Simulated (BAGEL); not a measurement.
# C3H4FN (SMILES N#CCCF) at B3LYP/6-31G(d) (density fitting with qzvpp-jkfit, spherical functions)

What is the energy change on altering one bond length of C3H4FN at B3LYP/6-31G* (density fitting with qzvpp-jkfit, spherical functions)? 

The results are computed with BAGEL 1.2.2.

25 further runs of the same task are left out: 2 that didn't finish, 23 set aside as unsound or not needed.

## (1) The system as given

C3H4FN has 9 atoms, charge 0, and is taken as a singlet. As SMILES, `N#CCCF`. The coordinates come from a GFN2-xTB relaxation. This is one conformer, not always the lowest.

Bond lengths: N1–C2 1.142 Å, C2–C3 1.440 Å, C3–C4 1.530 Å, C4–F5 1.370 Å, C3–H6 1.094 Å, C3–H7 1.094 Å, C4–H8 1.095 Å, C4–H9 1.095 Å. Some angles: N1–C2–C3 179.7°, C2–C3–C4 110.7°, C3–C4–F5 109.4°, C2–C3–H6 109.1°, C2–C3–H7 109.1°, C4–C3–H6 109.7°, C4–C3–H7 109.7°, C3–C4–H8 111.5°, C3–C4–H9 111.5°, F5–C4–H8 107.1°.

## (2) A single-point energy at B3LYP/6-31G(d) (density fitting with qzvpp-jkfit, spherical functions)

Contents of calc.json:

```json
{ "bagel": [

{
  "title": "molecule",
  "basis": "6-31gs.json",
  "df_basis": "qzvpp-jkfit",
  "angstrom": true,
  "geometry": [
    { "atom": "N", "xyz": [      -1.148140,       1.962970,       1.293650 ] },
    { "atom": "C", "xyz": [      -0.476170,       1.103940,       0.954330 ] },
    { "atom": "C", "xyz": [       0.368960,       0.021630,       0.519890 ] },
    { "atom": "C", "xyz": [      -0.085650,      -0.507720,      -0.841540 ] },
    { "atom": "F", "xyz": [       0.736810,      -1.532580,      -1.227670 ] },
    { "atom": "H", "xyz": [       1.400560,       0.379370,       0.451330 ] },
    { "atom": "H", "xyz": [       0.328700,      -0.782560,       1.260780 ] },
    { "atom": "H", "xyz": [      -1.103020,      -0.910350,      -0.796110 ] },
    { "atom": "H", "xyz": [      -0.022050,       0.265290,      -1.614670 ] }
  ]
},

{ "title": "ks", "xc_func": "b3lyp" },

{ "title": "print", "file": "orbitals.molden", "orbitals": true }

]}
```

The basis set 6-31G* is read from a file made from the Basis Set Exchange's data (not shown).

Started as:

```bash
$ BAGEL_NUM_THREADS=1 BAGEL calc.json > calc.out
```

The log of the run:

```text
* using 1 threads per process

  ===============================================================
  ===============================================================

  *** Geometry ***

  { "atom" : "N", "xyz" : [     -2.169670,      3.709476,      2.444644 ] },
  { "atom" : "C", "xyz" : [     -0.899831,      2.086144,      1.803422 ] },
  { "atom" : "C", "xyz" : [      0.697233,      0.040875,      0.982450 ] },
  { "atom" : "C", "xyz" : [     -0.161855,     -0.959452,     -1.590280 ] },
  { "atom" : "F", "xyz" : [      1.392369,     -2.896156,     -2.319960 ] },
  { "atom" : "H", "xyz" : [      2.646675,      0.716905,      0.852890 ] },
  { "atom" : "H", "xyz" : [      0.621153,     -1.478824,      2.382529 ] },
  { "atom" : "H", "xyz" : [     -2.084406,     -1.720312,     -1.504430 ] },
  { "atom" : "H", "xyz" : [     -0.041668,      0.501325,     -3.051284 ] },

  Number of auxiliary basis functions:      451

  Since a DF basis is specified, we compute 2- and 3-index integrals:
    o Being stored without compression. Storage requirement is 0.022 GB

  Number of basis functions:       78
  Number of electrons      :       38

    * METHOD: MOLECULE                             0.21

  *** Kohn-Sham DFT ***

    * Removing 17391 points whose weight is below 1.00e-10
    * Grid points: 116763

  === Nuclear Repulsion ===
   152.9597143854

       - DIIS with orbital gradients will be used.

  === KS iteration (b3lyp / 6-31gs.json) ===
      0       -237.68735938          0.15256317           0.33
      1       -144.10213155          0.26846259           0.31
      2       -120.27768375          0.20436112           0.32
      3       -208.59584072          0.18357772           0.33
      4       -253.76366697          0.13489146           0.32
      5       -269.49977852          0.06285775           0.32
      6       -268.40237061          0.08680828           0.32
      7       -271.22425488          0.01189348           0.32
      8       -271.21985490          0.01215153           0.32
      9       -271.28114717          0.00275173           0.31
     10       -271.28343617          0.00193041           0.30
     11       -271.28423112          0.00120275           0.31
     12       -271.28477589          0.00008099           0.31
     13       -271.28477800          0.00003397           0.31
     14       -271.28477841          0.00001342           0.32
     15       -271.28477846          0.00000702           0.31
     16       -271.28477848          0.00000215           0.32
     17       -271.28477848          0.00000061           0.30
     18       -271.28477848          0.00000053           0.31
     19       -271.28477848          0.00000007           0.30
     20       -271.28477848          0.00000004           0.30
     21       -271.28477848          0.00000002           0.32
     22       -271.28477848          0.00000001           0.31
    * SCF iteration converged.

    * Permanent dipole moment:
           (   -0.479950,     0.634928,     0.271650) a.u.

    * METHOD: KS                                   7.84

    * METHOD: PRINT                                0.02

  ===============================================================
```

Wall time 8.4 s (1 thread of Arm Neoverse V1, shared host); peak memory 0.42 GiB.

## (3) The distorted shape at the same level

Contents of calc.json:

```json
{ "bagel": [

{
  "title": "molecule",
  "basis": "6-31gs.json",
  "df_basis": "qzvpp-jkfit",
  "angstrom": true,
  "geometry": [
    { "atom": "N", "xyz": [      -1.271527,       2.116722,       1.351578 ] },
    { "atom": "C", "xyz": [      -0.599557,       1.257692,       1.012258 ] },
    { "atom": "C", "xyz": [       0.245573,       0.175382,       0.577818 ] },
    { "atom": "C", "xyz": [      -0.209037,      -0.353968,      -0.783612 ] },
    { "atom": "F", "xyz": [       0.736810,      -1.532580,      -1.227670 ] },
    { "atom": "H", "xyz": [       1.277173,       0.533122,       0.509258 ] },
    { "atom": "H", "xyz": [       0.205313,      -0.628808,       1.318708 ] },
    { "atom": "H", "xyz": [      -1.226407,      -0.756598,      -0.738182 ] },
    { "atom": "H", "xyz": [      -0.145437,       0.419042,      -1.556742 ] }
  ]
},

{ "title": "ks", "xc_func": "b3lyp" },

{ "title": "print", "file": "orbitals.molden", "orbitals": true }

]}
```

The basis set 6-31G* is read from a file made from the Basis Set Exchange's data (not shown).

Started as:

```bash
$ BAGEL_NUM_THREADS=1 BAGEL calc.json > calc.out
```

The log of the run:

```text
* using 1 threads per process

  ===============================================================
  ===============================================================

  *** Geometry ***

  { "atom" : "N", "xyz" : [     -2.402838,      4.000025,      2.554112 ] },
  { "atom" : "C", "xyz" : [     -1.132999,      2.376693,      1.912890 ] },
  { "atom" : "C", "xyz" : [      0.464066,      0.331424,      1.091918 ] },
  { "atom" : "C", "xyz" : [     -0.395023,     -0.668903,     -1.480812 ] },
  { "atom" : "F", "xyz" : [      1.392369,     -2.896156,     -2.319960 ] },
  { "atom" : "H", "xyz" : [      2.413507,      1.007455,      0.962358 ] },
  { "atom" : "H", "xyz" : [      0.387985,     -1.188275,      2.491997 ] },
  { "atom" : "H", "xyz" : [     -2.317573,     -1.429763,     -1.394962 ] },
  { "atom" : "H", "xyz" : [     -0.274836,      0.791875,     -2.941816 ] },

  Number of auxiliary basis functions:      451

  Since a DF basis is specified, we compute 2- and 3-index integrals:
    o Being stored without compression. Storage requirement is 0.022 GB

  Number of basis functions:       78
  Number of electrons      :       38

    * METHOD: MOLECULE                             0.20

  *** Kohn-Sham DFT ***

    * Removing 17045 points whose weight is below 1.00e-10
    * Grid points: 117109

  === Nuclear Repulsion ===
   148.2227129182

       - DIIS with orbital gradients will be used.

  === KS iteration (b3lyp / 6-31gs.json) ===
      0       -242.21680634          0.15278136           0.32
      1       -199.74470360          0.19914142           0.30
      2       -182.37057847          0.20561922           0.31
      3       -229.15347163          0.21581987           0.31
      4       -265.87955994          0.07972048           0.31
      5       -270.46057846          0.04592986           0.32
      6       -270.98362410          0.02616347           0.32
      7       -271.25198359          0.00623200           0.31
      8       -271.26067987          0.00438377           0.31
      9       -271.26709937          0.00205554           0.31
     10       -271.26864810          0.00056590           0.31
     11       -271.26876749          0.00005255           0.31
     12       -271.26876819          0.00003536           0.31
     13       -271.26876861          0.00000682           0.32
     14       -271.26876863          0.00000339           0.31
     15       -271.26876863          0.00000054           0.31
     16       -271.26876863          0.00000026           0.32
     17       -271.26876863          0.00000009           0.32
     18       -271.26876863          0.00000004           0.32
     19       -271.26876863          0.00000002           0.32
     20       -271.26876863          0.00000000           0.32
    * SCF iteration converged.

    * Permanent dipole moment:
           (   -0.295801,     0.374443,     0.140806) a.u.

    * METHOD: KS                                   7.19

    * METHOD: PRINT                                0.02

  ===============================================================
```

Wall time 7.8 s (1 thread of Arm Neoverse V1, shared host); peak memory 0.42 GiB.

## (4) Summary of results

Level: B3LYP/6-31G* (density fitting with qzvpp-jkfit, spherical functions).

```
                                                         quantity          value
                                        first shape: total energy  -271.28478 Eh
                                       first shape: dipole moment         2.14 D
                                         first shape: HOMO energy       -9.06 eV
                                         first shape: LUMO energy        0.70 eV
                                       first shape: HOMO–LUMO gap        9.76 eV
                                    distorted shape: total energy  -271.26877 Eh
                                   distorted shape: dipole moment         1.26 D
                                     distorted shape: HOMO energy       -9.28 eV
                                     distorted shape: LUMO energy       -0.10 eV
                                   distorted shape: HOMO–LUMO gap        9.18 eV
energy change with the C4–F5 bond stretched from 1.370 to 1.575 Å       0.436 eV
```

**Reading.** With the C4–F5 bond stretched from 1.370 to 1.575 Å the energy rises by 0.44 eV (10.0 kcal/mol). The first shape isn't relaxed at this level, so the change isn't measured from a minimum.
